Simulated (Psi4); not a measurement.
**HF/3-21G (sweep point 2) run of C2H2N2 (SMILES [H]/N=C/C#N)**

Aim: the vertical ionisation energy of C2H2N2 at HF/3-21G (sweep point 2), from 2 runs. 

Program for the calculation: Psi4 1.11.

### 1 The system as given

C2H2N2 has 6 atoms, charge 0, and is taken as a singlet. SMILES: `[H]/N=C/C#N`. The shape is that of a GFN2-xTB optimisation.

Bond lengths: N1–C2 1.145 Å, C2–C3 1.425 Å, C3–N4 1.256 Å, C3–H5 1.101 Å, N4–H6 1.017 Å. Angles: N1–C2–C3 177.4°, C2–C3–N4 120.5°, C2–C3–H5 112.8°, N4–C3–H5 126.8°, C3–N4–H6 115.9°.

### 2 The energy at HF/3-21G (sweep point 2)

c2h2n2.in reads:

```
memory 1600 mb

molecule molecule1 {
  0 1
  N      1.30101975    -3.68082744     2.17732354
  C      0.76460209    -1.85828108     1.14368115
  C      0.21384141     0.44996269    -0.12986198
  N     -1.93007178     0.81938525    -1.07674705
  H      1.82991629     1.75893818    -0.15801890
  H     -2.17930776     2.51082241    -1.95635787
  units bohr
  symmetry c1
}

set reference rhf
set puream true
set scf_type pk

result, w = energy('hf/3-21G', return_wfn=True)
```

The run is started by

```console
$ psi4 -i c2h2n2.in -o c2h2n2.out -n 1
```

c2h2n2.out:

```text
[...]
  Running in c1 symmetry.
[...]
  Nuclear repulsion =   90.977759880673560
[...]
  Multiplicity = 1
[...]
  Nalpha       = 14
  Nbeta        = 14
[...]
    Number of basis functions: 40
[...]
   @RHF iter   1:  -184.61842463733853   -9.16973e-01   1.01828e-02 DIIS/ADIIS
[...]
   @RHF iter  11:  -184.70764735724904   -5.29292e-09   2.61380e-07 DIIS
[...]
    Orbital Energies [Eh]
    ---------------------
    Doubly Occupied:
       1A    -15.535468     2A    -15.524968     3A    -11.289467
       4A    -11.232994     5A     -1.284992     6A     -1.254539
       7A     -0.952113     8A     -0.747391     9A     -0.707855
      10A     -0.566767    11A     -0.555089    12A     -0.490602
      13A     -0.459381    14A     -0.446465
[...]
  @RHF Final Energy:  -184.70764735724904
   => Energetics <=
    Nuclear Repulsion Energy =             90.9777598806735597
    One-Electron Energy =                -429.2746371106696301
    Two-Electron Energy =                 153.5892298727470404
    Total Energy =                       -184.7076473572490443
[...]
 Multipole Moments:
 ------------------------------------------------------------------------------------
     Multipole            Electronic (a.u.)      Nuclear  (a.u.)        Total (a.u.)
 ------------------------------------------------------------------------------------
 L = 1.  Multiply by 2.5417464519 to convert [e a0] to [Debye]
 Dipole X            :          0.4947183           -0.2196096            0.2751086
 Dipole Y            :         -1.4363623            3.0868434            1.6504812
 Dipole Z            :          0.8486521           -1.5165124           -0.6678603
 Magnitude           :                                                    1.8016132
[...]
```

It took 0.84 s on 1 thread of AMD EPYC 9R45 (Zen 5), shared host; peak memory 0.18 GiB.

### 3 The doublet cation at the same level

job.dat reads:

```
memory 1.6 GB

molecule geom {
  1 2
  N      1.30101975    -3.68082744     2.17732354
  C      0.76460209    -1.85828108     1.14368115
  C      0.21384141     0.44996269    -0.12986198
  N     -1.93007178     0.81938525    -1.07674705
  H      1.82991629     1.75893818    -0.15801890
  H     -2.17930776     2.51082241    -1.95635787
  units au
  symmetry c1
}

set reference uhf
set puream true
set scf_type pk
set maxiter 150

E, wfn = energy("hf/3-21G", return_wfn=True)
```

The run is started by

```console
$ psi4 -n 1 job.dat job.out
```

job.out:

```text
[...]
  Running in c1 symmetry.
[...]
  Nuclear repulsion =   90.977759880673560
[...]
  Multiplicity = 2
[...]
  Nalpha       = 14
  Nbeta        = 13
[...]
    Number of basis functions: 40
[...]
   @UHF iter   1:  -184.18459653966272   -4.83145e-01   1.14984e-02 ADIIS/DIIS
[...]
   @UHF iter  20:  -184.35436044276216   -1.17349e-08   4.77171e-07 DIIS
[...]
   @S^2 Observed:                1.164369649E+00
[...]
    Orbital Energies [Eh]
    ---------------------
    Alpha Occupied:
       1A    -15.965815     2A    -15.757865     3A    -11.595024
       4A    -11.473915     5A     -1.671091     6A     -1.478830
       7A     -1.255592     8A     -1.096396     9A     -1.070057
      10A     -0.930952    11A     -0.897764    12A     -0.762521
      13A     -0.719804    14A     -0.713330
    Alpha Virtual:
      15A     -0.185437    16A     -0.050158    17A      0.020521
      18A      0.056443    19A      0.098094    20A      0.160185
      21A      0.296909    22A      0.404060    23A      0.677761
      24A      0.689408    25A      0.757365    26A      0.786243
[...]
  @UHF Final Energy:  -184.35436044276216
   => Energetics <=
    Nuclear Repulsion Energy =             90.9777598806735597
    One-Electron Energy =                -421.1138346867519999
    Two-Electron Energy =                 145.7817143633162971
    Total Energy =                       -184.3543604427621574
  UHF NO Occupations:
  HONO-2 :   12  A 1.9687215
  HONO-1 :   13  A 1.8481242
[...]
 Multipole Moments:
 ------------------------------------------------------------------------------------
     Multipole            Electronic (a.u.)      Nuclear  (a.u.)        Total (a.u.)
 ------------------------------------------------------------------------------------
 L = 1.  Multiply by 2.5417464519 to convert [e a0] to [Debye]
 Dipole X            :         -0.4496744           -0.2196096           -0.6692841
 Dipole Y            :         -0.4790241            3.0868434            2.6078193
 Dipole Z            :          0.0625688           -1.5165124           -1.4539436
 Magnitude           :                                                    3.0598390
[...]
```

It took 0.88 s on 1 thread of AMD EPYC 9R45 (Zen 5), shared host; peak memory 0.18 GiB.

### 4 Outcome

At HF/3-21G (sweep point 2):

| quantity | value |
| --- | --- |
| singlet C2H2N2: total energy | -184.70765 Eh |
| singlet C2H2N2: dipole moment | 4.58 D |
| singlet C2H2N2: HOMO energy | -12.15 eV |
| singlet C2H2N2: LUMO energy | 2.49 eV |
| singlet C2H2N2: HOMO–LUMO gap | 14.64 eV |
| doublet cation: total energy | -184.35436 Eh |
| doublet cation: HOMO energy (highest over α and β) | -19.41 eV |
| doublet cation: LUMO energy (lowest over α and β) | -7.30 eV |
| doublet cation: ⟨S²⟩ | 1.164 |
| vertical ionisation energy (to the doublet cation) | 9.613 eV |

The vertical ionisation energy comes to 9.61 eV (222 kcal/mol). The negative HOMO energy of the first species, 12.15 eV, lies 2.54 eV above that difference. ⟨S²⟩ (doublet cation) is 1.16 where a pure doublet has 0.75: the reference is spin-contaminated.
